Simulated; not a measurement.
Program: an electronic-structure code. Geometries: PBE0-D4/def2-TZVP. ΔE: electronic, gas phase. CBS: MP2 limit from def2 TZ/QZ plus the TZ coupled-cluster correction, frozen cores. This one scheme is used for every species. One conformer a species, not always the lowest.

Reaction (substitution at a C–F bond): `FC1C=N1` + CH₃NH₂ → `CNC1C=N1` + H–F

| species | CCSD(T)/CBS(def2) energy (Eh) |
| --- | --- |
| `FC1C=N1` | -231.70883 |
| CH₃NH₂ | -95.75281 |
| `CNC1C=N1` | -227.07707 |
| H–F | -100.39570 |

Problem. Work out ΔE.

Solution. ΔE = (-227.07707) + (-100.39570) − (-231.70883) − (-95.75281) = -0.01113 Eh = -29.2 kJ/mol.

Largest T1 diagnostic among the species: 0.012.

In def2-TZVPP, CCSD(T) changes the Hartree–Fock value by −25.7 kJ/mol (the triples alone add −3.7 kJ/mol) and MP2 changes it by −35.7 kJ/mol. The D4 term adds −8.6 kJ/mol with B3LYP and −4.9 kJ/mol with PBE0; it sums over pairs of atoms, weighted by their polarisabilities, and B3LYP, whose exchange is more repulsive, gets the larger term.

B3LYP here is the variant with VWN-RPA as its local correlation; programs differ in this.

Wall-clock times of runs on species here (2 to 11 atoms): PBE0-D4/def2-TZVPP single point (4 runs), 0.15 to 3.3 s each on 2 to 4 threads; PBE0-D4/def2-TZVP vibrational analysis (3 runs), 1.2 to 44 s each on 2 threads. They ran on Arm Neoverse N1 or Arm Neoverse V1 (where recorded). Some hosts were shared with other jobs. The program was a development build.
